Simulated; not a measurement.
Input file:

```yaml
crystal:
  periodic: [false, false, false]
  atoms:
    - {symbol: Si, position_ang: [0.000000, 0.000000, 0.000000]}
    - {symbol: H, position_ang: [0.000000, 0.000000, 3.276000]}
basis:
  gaussian: {orbitals: cc-pVTZ}
magnetization: {spin_polarized: true, initial_magnetization: 3}
hamiltonian: {xc: hf}
output: {forces: true, orbitals: {seedname: orbitals}}
```

```sh
$ dft run in.yaml --threads 1 --pin off --events-out ev --progress --plain --max-ram 2393MiB
```

Problem. Roughly how long does this take on 1 thread of Arm Neoverse V1, shared host, and how much host memory?

Solution. 0.48 s wall and 0.21 GiB.

```
415 factors; their error is unknown
mean field evaluation 1: about -7872.9367 eV, gradient 5.7e0 eV
mean field evaluation 2: about -7873.4836 eV, gradient 2.3e0 eV
mean field evaluation 4: about -7873.5884 eV, gradient 2.9e-1 eV
mean field evaluation 8: about -7873.7919 eV, gradient 1.5e-4 eV
mean field evaluation 16: about -7872.4623 eV, gradient 9.5e0 eV
mean field evaluation 32: about -7873.6019 eV, gradient 3.2e0 eV
mean field evaluation 64: about -7873.6739 eV, gradient 1.6e-1 eV
mean field evaluation 96: about -7873.7919 eV, gradient 9.2e-6 eV
mean field -7873.79193848 eV, -289.3565166913 hartree, gradient 9.2e-6 eV, S^2 3.764598; 3 other end points of the search recorded, 0 dependent functions left out
the calculation of the forces begins
reference -7873.79193848 eV, -289.3565166913 hartree; 9, 6 occupied and 39, 42 virtual orbitals, 415 factors
Total energy: -7873.79193848 eV, -289.3565166913 hartree
Atom 0 at     0.000000     0.000000     0.000000 Å, force    -0.000000    -0.000000     0.017813 eV/Å
Atom 1 at     0.000000     0.000000     3.276000 Å, force     0.000000     0.000000    -0.017813 eV/Å
Dipole moment:    -0.000000    -0.000000     0.018731 e Å
```

Forces (eV/Å):
```
Si   0.000  0.000  0.018
H    0.000  0.000 -0.018
```
